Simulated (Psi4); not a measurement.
# O2F (SMILES [O]OF) at UMN15/STO-3G (sweep point 1)

Aim: the energy change on altering one bond length of O2F at UMN15/STO-3G (sweep point 1), from 2 runs. 

The results are computed with Psi4 1.11.

1 further run of the same task is left out (it didn't finish).

## Step 1: The system as given

The species is O2F (3 atoms), meant as a doublet with charge 0. As SMILES, `[O]OF`. Geometry: relaxed at GFN2-xTB.

Bond lengths: O1–O2 1.194 Å. A long bond or contact: O2–F3 1.563 Å.

## Step 2: A single-point energy at UMN15/STO-3G (sweep point 1)

job.dat reads:

```
memory 1600 mb

molecule {
  0 2
  O      0.949760    -0.292600     0.491570
  O      0.124690     0.486900     0.122000
  F     -1.074440    -0.194290    -0.613560
  symmetry c1
}

set basis STO-3G
set reference uks
set puream true
set scf_type pk
set dft_radial_points 99
set dft_spherical_points 590
set maxiter 150

e = energy("mn15")
```

The run is started by

```sh
psi4 job.dat job.out -n 1
```

job.out (excerpt; [...] marks lines left out):

```text
[...]
  Running in c1 symmetry.
[...]
  Nuclear repulsion =   69.253937683562086
[...]
  Multiplicity = 2
[...]
  Nalpha       = 13
  Nbeta        = 12
[...]
    Number of basis functions: 15
[...]
   @UKS iter   1:  -245.31621689613596   -7.83290e-01   2.66972e-02 DIIS/ADIIS
[...]
   @UKS iter  12:  -245.43635510275888   -1.57431e-09   4.08204e-07 DIIS
[...]
   @S^2 Observed:                7.738735070E-01
[...]
    Orbital Energies [Eh]
    ---------------------
    Alpha Occupied:
       1A    -23.796520     2A    -18.672297     3A    -18.554966
       4A     -1.296813     5A     -1.043891     6A     -0.744214
       7A     -0.507505     8A     -0.502779     9A     -0.468583
      10A     -0.261718    11A     -0.243282    12A     -0.233543
      13A     -0.192134
    Alpha Virtual:
      14A      0.098460    15A      0.446185
    Beta Occupied:
[...]
  @UKS Final Energy:  -245.43635510275888
   => Energetics <=
    Nuclear Repulsion Energy =             69.2539376835620857
    One-Electron Energy =                -480.6593744180346448
    Two-Electron Energy =                 180.7536581891696983
    DFT Exchange-Correlation Energy =     -14.7845765574560009
    Empirical Dispersion Energy =           0.0000000000000000
    VV10 Nonlocal Energy =                  0.0000000000000000
    Total Energy =                       -245.4363551027588812
[...]
 Multipole Moments:
 ------------------------------------------------------------------------------------
     Multipole            Electronic (a.u.)      Nuclear  (a.u.)        Total (a.u.)
 ------------------------------------------------------------------------------------
 L = 1.  Multiply by 2.5417464519 to convert [e a0] to [Debye]
 Dipole X            :         -1.0638943            1.1049693            0.0410751
 Dipole Y            :         -0.1236236            0.1743288            0.0507052
 Dipole Z            :         -0.0000000            0.0000000           -0.0000000
 Magnitude           :                                                    0.0652547
[...]
```

Run time: 6 s. Hardware: 1 thread of Intel Xeon Platinum 8488C (Sapphire Rapids), shared host; peak memory 0.36 GiB.

## Step 3: The distorted shape at the same level

calc.inp reads:

```
memory 1600 mb

molecule {
  0 2
  O      1.362320    -0.682373     0.676366
  O      0.124690     0.486900     0.122000
  F     -1.074440    -0.194290    -0.613560
  symmetry c1
}

set basis STO-3G
set reference uks
set puream true
set scf_type pk
set dft_radial_points 99
set dft_spherical_points 590
set maxiter 150

energy_value, wavefunction = energy("mn15", return_wfn=True)
```

The run is started by

```sh
psi4 -i calc.inp -o calc.out -n 1
```

calc.out (excerpt; [...] marks lines left out):

```text
[...]
  Running in c1 symmetry.
[...]
  Nuclear repulsion =   56.898057474478222
[...]
  Multiplicity = 2
[...]
  Nalpha       = 13
  Nbeta        = 12
[...]
    Number of basis functions: 15
[...]
   @UKS iter   1:  -245.05745442906144   -1.11645e+00   4.14322e-02 ADIIS/DIIS
[...]
   @UKS iter  20:  -245.35817295718167   -3.40290e-09   5.64833e-07 DIIS
[...]
   @S^2 Observed:                9.631772039E-01
[...]
    Orbital Energies [Eh]
    ---------------------
    Alpha Occupied:
       1A    -23.847637     2A    -18.514483     3A    -18.482940
       4A     -1.103541     5A     -0.937805     6A     -0.811080
       7A     -0.392589     8A     -0.337858     9A     -0.331260
      10A     -0.299765    11A     -0.264756    12A     -0.259740
      13A     -0.208090
    Alpha Virtual:
      14A      0.034484    15A      0.117610
    Beta Occupied:
[...]
  @UKS Final Energy:  -245.35817295718167
   => Energetics <=
    Nuclear Repulsion Energy =             56.8980574744782217
    One-Electron Energy =                -457.3130190669104422
    Two-Electron Energy =                 169.7797890976357280
    DFT Exchange-Correlation Energy =     -14.7230004623851460
    Empirical Dispersion Energy =           0.0000000000000000
    VV10 Nonlocal Energy =                  0.0000000000000000
    Total Energy =                       -245.3581729571816652
[...]
 Multipole Moments:
 ------------------------------------------------------------------------------------
     Multipole            Electronic (a.u.)      Nuclear  (a.u.)        Total (a.u.)
 ------------------------------------------------------------------------------------
 L = 1.  Multiply by 2.5417464519 to convert [e a0] to [Debye]
 Dipole X            :         -1.2024005            1.2390953            0.0366947
 Dipole Y            :         -0.1346395            0.0577548           -0.0768847
 Dipole Z            :          0.0000000            0.0000000            0.0000000
 Magnitude           :                                                    0.0851925
[...]
```

Run time: 8.4 s. Hardware: 1 thread of Intel Xeon Platinum 8488C (Sapphire Rapids), shared host; peak memory 0.36 GiB.

## Step 4: Results

Level: UMN15/STO-3G (sweep point 1).

```
                                                         quantity          value
                                        first shape: total energy  -245.43636 Eh
                                       first shape: dipole moment         0.17 D
                  first shape: HOMO energy (highest over α and β)       -5.23 eV
                   first shape: LUMO energy (lowest over α and β)        1.25 eV
                                                first shape: ⟨S²⟩          0.774
                                    distorted shape: total energy  -245.35817 Eh
                                   distorted shape: dipole moment         0.22 D
              distorted shape: HOMO energy (highest over α and β)       -5.66 eV
               distorted shape: LUMO energy (lowest over α and β)        0.94 eV
                                            distorted shape: ⟨S²⟩          0.963
energy change with the O1–O2 bond stretched from 1.194 to 1.791 Å       2.127 eV
```

**Reading.** With the O1–O2 bond stretched from 1.194 to 1.791 Å the energy rises by 2.13 eV (49 kcal/mol). The first shape isn't relaxed at this level, so the change isn't measured from a minimum. The minimal basis adds a large error of its own. ⟨S²⟩ (distorted shape) is 0.96 where a pure doublet has 0.75: the reference is spin-contaminated.
